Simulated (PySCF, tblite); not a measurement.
Isomers of C4H6NO (doublet state), one GFN2-xTB conformer each. Single-point energies are computed at B3LYP/pcH-1 (PySCF, gas phase, no added dispersion term), electronic only. GFN2-xTB treats the open shell by occupation alone, and not every SCF solution was tested for stability.

Question: Rank them by B3LYP/pcH-1 energy, lowest first (kJ/mol).
A. `C1=NO[CH][C@@H]1C` [radical]
B. `[CH2:1]/[C:2]([CH:3]=[O:4])=[N:5]\[CH3:6]` (doublet state) with H–C1–C2–C3 -171° and 2°, C1–C2–C3–O4 -11°

Answer: B (0.0), A (119.6).

As drawn, the higher has an N–O linkage, which the lower lacks. GFN2-xTB itself gives, in the same order: 0.0, 7.3. Both levels put the same isomer lowest.

Q: What happens when harmonic zero-point energies from GFN2-xTB frequencies are added?

A: 
| SMILES | ZPE (kJ/mol) | electronic (kJ/mol) | with ZPE (kJ/mol) |
| --- | --- | --- | --- |
| [CH2]/C(C=O)=N\C | 233.9 | 0.0 | 0.0 |
| C[C@H]1[CH]ON=C1 | 242.1 | 119.6 | 127.8 |

The zero-point energies span 8.2 kJ/mol. The order is unchanged.

Wall times with 12 atoms in the input: PySCF (2 runs), 38 to 69 s each. They ran on one thread of AMD EPYC or Arm Neoverse V1. The times give a sense of scale. The hosts were shared with other jobs.
